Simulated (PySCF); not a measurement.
Some computed properties have been withheld. Give your best values.

Compound: C₃H₄F₂.
SMILES: `C/C(F)=C\F`

```tsv
property	level	value
point group	PBE0-D3(BJ)/def2-SVP	?
rotational constants A, B, C	PBE0-D3(BJ)/def2-SVP	9.051, 3.812, 2.728 GHz
dipole moment	CAM-B3LYP/def2-SVPD	?
HOMO energy	CAM-B3LYP/def2-SVPD	?
LUMO energy	CAM-B3LYP/def2-SVPD	?
lowest singlet excitation	TDDFT CAM-B3LYP/def2-SVPD	?
strongest line among the 10 lowest singlet transitions	TDDFT CAM-B3LYP/def2-SVPD	S3 at 7.33 eV (169 nm, f = 0.397)
lowest triplet excitation (Tamm–Dancoff)	TDA CAM-B3LYP/def2-SVPD	4.25 eV
static isotropic polarisability	CAM-B3LYP/def2-SVPD	39.8 au
vertical ionisation energy	ΔSCF CAM-B3LYP/def2-SVPD	9.74 eV
electronic spatial extent ⟨r²⟩ about the centre of nuclear charge	CAM-B3LYP/def2-SVPD	420 bohr²
13C chemical shifts (computed TMS as zero) by class	GIAO HF/pcSseg-2	162.1 (1 C), 146.1 (1 C), 12.7 (1 C) ppm
1H chemical shifts (computed TMS as zero) by class	GIAO HF/pcSseg-2	7.29 (1 H), 2.07 (3 H) ppm
isotropic shieldings of nuclei other than C and H, by class	GIAO HF/pcSseg-2	383 (1 F), 412 (1 F) ppm
largest of the computed one-bond spin–spin couplings (means over like bonds)	B3LYP/pcJ-1	19F–13C -318.0, 19F–13C -313.4, 13C–1H +209.0, 13C–1H +136.5 (×3), 13C–13C +123.0, 13C–13C +57.1 Hz
core binding energies	ΔSCF SCAN, pcX-2 on the ionised atom, pcseg-1 elsewhere, spin-free X2C	?
```

Electronic properties: PySCF, gas phase, density fitting. Isolated species at its PBE0-D3(BJ)/def2-SVP geometry, gas phase. NMR classes are plain means over equivalent atoms (diastereotopic ones count apart unless rotation or inversion swaps them), as if these changed places fast; in this geometry the members of some classes differ.

Q: Give the HOMO energy.

A: -8.60 eV.

Q: The lowest singlet excitation?

A: 6.80 eV (182 nm, f = 0.004).

Q: The core binding energies?

A: C1s 291.5, C1s 292.8, C1s 293.1, F1s 693.3, F1s 693.4 eV.

Q: What is the dipole moment?

A: 0.69 D.

Q: Give the point group.

A: Cs.

Q: What is the LUMO energy?

A: 1.33 eV.

With B = h/(8π²I), that is 505.379 GHz u Å² over I, the principal moments of inertia are 55.8, 132.6 and 185.2 u Å² (most abundant isotopes). The polarisability is 5.90 Å³ as a volume (1 au = 0.148185 Å³), or 1.00 au for each of the 40 electrons. The 10 singlets span 6.80 to 9.73 eV, and their oscillator strengths add up to 0.48. The ΔSCF ionisation energy exceeds −ε(HOMO) by 1.14 eV with CAM-B3LYP. The principal polarisabilities are 30.4, 38.0 and 51.2 au; their mean is the isotropic value. The dipole matches unit charges of opposite sign 0.14 Å apart (1 e·Å = 4.8032 D).

Cost: 5 timed runs behind this (inputs of 9 atoms) needed 11 to 25 s of wall time each (median 24 s), on one thread (processor not recorded). Among them: HF/pcSseg-2 NMR shielding, 11 s; B3LYP/pcJ-1 indirect spin-spin coupling, 24 s; TDDFT CAM-B3LYP/def2-SVPD, 24 s; PBE0-D3(BJ)/def2-SVP geometry optimisation, 25 s. This isn't a like-for-like benchmark.
